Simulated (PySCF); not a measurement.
PySCF input (M06-2X/def2-TZVPD):

```python
from pyscf import gto, scf, dft

mol = gto.M(
    atom='''
    As    0.00000000    0.00000000    0.00000000
    ''',
    basis='def2-tzvpd',
    charge=-1,
    spin=2,
    symmetry='D2h',
    verbose=4,
)

mf = dft.UKS(mol, xc='m062x').density_fit(auxbasis='def2-universal-jkfit')
mf.grids.level = 4
mf.conv_tol = 1e-9
mf.max_cycle = 100
mf.max_memory = 1500
mf.kernel()
if not mf.converged:
    mf = mf.newton()
    mf.kernel(mf.make_rdm1())
mf.analyze()
```

End of the output:

```
Extra cycle  E= -2235.84274872932  delta_E= -4.09e-12  |g|= 5.2e-07  |ddm|= 3.46e-06
converged SCF energy = -2235.84274872932  <S^2> = 2.0049325  2S+1 = 3.0032865
**** SCF Summaries ****
Total Energy =                       -2235.842748729321102
Nuclear Repulsion Energy =               0.000000000000000
One-electron Energy =                -3124.296208359178763
Two-electron Energy =                  888.453459629857434
Two-electron Coulomb Energy =          971.763590501596241
DFT Exchange-Correlation Energy =      -83.310130871738863
HOMO-LUMO gap [eV] =                     3.782938841627245
Wave-function symmetry = B1g
alpha occupancy for each irrep:     Ag  B1g  B2g  B3g   Au  B1u  B2u  B3u
                                     6    1    1    1    0    3    3    3
beta  occupancy for each irrep:     Ag  B1g  B2g  B3g   Au  B1u  B2u  B3u
                                     6    1    1    1    0    3    2    2
**** MO energy ****
alpha MO #1 (Ag #1), energy= -427.924558780486 occ= 1
alpha MO #2 (Ag #2), energy= -54.3320468625488 occ= 1
alpha MO #3 (B2u #1), energy= -48.6241650419654 occ= 1
alpha MO #4 (B3u #1), energy= -48.6241650419654 occ= 1
alpha MO #5 (B1u #1), energy= -48.619701158728 occ= 1
alpha MO #6 (Ag #3), energy= -6.99663742717803 occ= 1
alpha MO #7 (B2u #2), energy= -5.05078942052164 occ= 1
alpha MO #8 (B3u #2), energy= -5.05078942052164 occ= 1
alpha MO #9 (B1u #2), energy= -5.03770463921261 occ= 1
alpha MO #10 (Ag #4), energy= -1.55660812347574 occ= 1
alpha MO #11 (B1g #1), energy= -1.55660812347662 occ= 1
alpha MO #12 (B2g #1), energy= -1.54643168709236 occ= 1
alpha MO #13 (B3g #1), energy= -1.54643168709236 occ= 1
alpha MO #14 (Ag #5), energy= -1.54311724492391 occ= 1
alpha MO #15 (Ag #6), energy= -0.354368106013326 occ= 1
alpha MO #16 (B2u #3), energy= -0.0156592421478194 occ= 1
alpha MO #17 (B3u #3), energy= -0.0156592421478203 occ= 1
alpha MO #18 (B1u #3), energy= 0.0162778079271875 occ= 1
alpha MO #19 (Ag #7), energy= 0.249382696578824 occ= 0
alpha MO #20 (Ag #8), energy= 0.319098613498976 occ= 0
alpha MO #21 (B1g #2), energy= 0.319098615854473 occ= 0
alpha MO #22 (B2g #2), energy= 0.322503858059283 occ= 0
alpha MO #23 (B3g #2), energy= 0.322503858059282 occ= 0
alpha MO #24 (Ag #9), energy= 0.32295802959636 occ= 0
alpha MO #25 (B2u #4), energy= 0.570800633384915 occ= 0
alpha MO #26 (B3u #4), energy= 0.570800633384925 occ= 0
alpha MO #27 (B1u #4), energy= 0.595103781980914 occ= 0
alpha MO #28 (Ag #10), energy= 0.631019567627354 occ= 0
alpha MO #29 (B1g #3), energy= 0.631019568469874 occ= 0
alpha MO #30 (B2g #3), energy= 0.644591102544679 occ= 0
alpha MO #31 (B3g #3), energy= 0.644591102544675 occ= 0
alpha MO #32 (Ag #11), energy= 0.645800981154374 occ= 0
alpha MO #33 (Ag #12), energy= 0.817118187369642 occ= 0
alpha MO #34 (Ag #13), energy= 1.44969559277441 occ= 0
alpha MO #35 (B1g #4), energy= 1.44969559299088 occ= 0
alpha MO #36 (B2u #5), energy= 1.46267925270614 occ= 0
alpha MO #37 (B3u #5), energy= 1.46267925270614 occ= 0
alpha MO #38 (B2g #4), energy= 1.47299216547573 occ= 0
alpha MO #39 (B3g #4), energy= 1.47299216547572 occ= 0
alpha MO #40 (Ag #14), energy= 1.48161964502492 occ= 0
alpha MO #41 (Au #1), energy= 1.48776636325593 occ= 0
alpha MO #42 (B1u #5), energy= 1.48776636325773 occ= 0
alpha MO #43 (B2u #6), energy= 1.50088026599777 occ= 0
alpha MO #44 (B3u #6), energy= 1.50088026599777 occ= 0
alpha MO #45 (B1u #6), energy= 1.50708591739324 occ= 0
alpha MO #46 (B2u #7), energy= 2.53091810448979 occ= 0
alpha MO #47 (B3u #7), energy= 2.53091810448979 occ= 0
alpha MO #48 (B1u #7), energy= 2.56850008616419 occ= 0
alpha MO #49 (Ag #15), energy= 3.49709021885788 occ= 0
alpha MO #50 (B1g #5), energy= 3.49709021893819 occ= 0
alpha MO #51 (B2g #5), energy= 3.52969858001183 occ= 0
alpha MO #52 (B3g #5), energy= 3.52969858001183 occ= 0
alpha MO #53 (Ag #16), energy= 3.54281202902888 occ= 0
alpha MO #54 (Ag #17), energy= 5.9791489507805 occ= 0
beta  MO #1 (Ag #1), energy= -427.920384716672 occ= 1
beta  MO #2 (Ag #2), energy= -54.3303446235692 occ= 1
beta  MO #3 (B2u #1), energy= -48.6194907657482 occ= 1
beta  MO #4 (B3u #1), energy= -48.6194907657482 occ= 1
beta  MO #5 (B1u #1), energy= -48.6188884571552 occ= 1
beta  MO #6 (Ag #3), energy= -6.99198201599332 occ= 1
beta  MO #7 (B2u #2), energy= -5.04203761230515 occ= 1
beta  MO #8 (B3u #2), energy= -5.04203761230516 occ= 1
beta  MO #9 (B1u #2), energy= -5.036894062926 occ= 1
beta  MO #10 (B1g #1), energy= -1.55131674160087 occ= 1
beta  MO #11 (Ag #4), energy= -1.55131674148817 occ= 1
beta  MO #12 (B2g #1), energy= -1.54346347256365 occ= 1
beta  MO #13 (B3g #1), energy= -1.54346347256365 occ= 1
beta  MO #14 (Ag #5), energy= -1.54145377538755 occ= 1
beta  MO #15 (Ag #6), energy= -0.25555610906026 occ= 1
beta  MO #16 (B1u #3), energy= 0.0385196825973719 occ= 1
beta  MO #17 (B2u #3), energy= 0.177540122013687 occ= 0
beta  MO #18 (B3u #3), energy= 0.177540122013682 occ= 0
beta  MO #19 (Ag #7), energy= 0.183077539049367 occ= 0
beta  MO #20 (Ag #8), energy= 0.24018836158886 occ= 0
beta  MO #21 (B1g #2), energy= 0.240188419378377 occ= 0
beta  MO #22 (Ag #9), energy= 0.296797961369923 occ= 0
beta  MO #23 (B2g #2), energy= 0.297210548114835 occ= 0
beta  MO #24 (B3g #2), energy= 0.297210548114834 occ= 0
beta  MO #25 (B2u #4), energy= 0.574498372836252 occ= 0
beta  MO #26 (B3u #4), energy= 0.574498372836272 occ= 0
beta  MO #27 (B1u #4), energy= 0.598110518487323 occ= 0
beta  MO #28 (B1g #3), energy= 0.640496568886634 occ= 0
beta  MO #29 (Ag #10), energy= 0.640496581410752 occ= 0
beta  MO #30 (B2g #3), energy= 0.64890957219307 occ= 0
beta  MO #31 (B3g #3), energy= 0.64890957219307 occ= 0
beta  MO #32 (Ag #11), energy= 0.654182171827695 occ= 0
beta  MO #33 (Ag #12), energy= 0.8445045671995 occ= 0
beta  MO #34 (B1g #4), energy= 1.47381858117165 occ= 0
beta  MO #35 (Ag #13), energy= 1.47381861202553 occ= 0
beta  MO #36 (Ag #14), energy= 1.48338510358066 occ= 0
beta  MO #37 (B2g #4), energy= 1.49942311115985 occ= 0
beta  MO #38 (B3g #4), energy= 1.49942311115985 occ= 0
beta  MO #39 (B1u #5), energy= 1.53023892492153 occ= 0
beta  MO #40 (Au #1), energy= 1.53023892724909 occ= 0
beta  MO #41 (B2u #5), energy= 1.53534832547958 occ= 0
beta  MO #42 (B3u #5), energy= 1.53534832547958 occ= 0
beta  MO #43 (B1u #6), energy= 1.53682731730787 occ= 0
beta  MO #44 (B2u #6), energy= 1.54268050418408 occ= 0
beta  MO #45 (B3u #6), energy= 1.54268050418408 occ= 0
beta  MO #46 (B2u #7), energy= 2.53891898236313 occ= 0
beta  MO #47 (B3u #7), energy= 2.53891898236313 occ= 0
beta  MO #48 (B1u #7), energy= 2.57326079051715 occ= 0
[...]
```
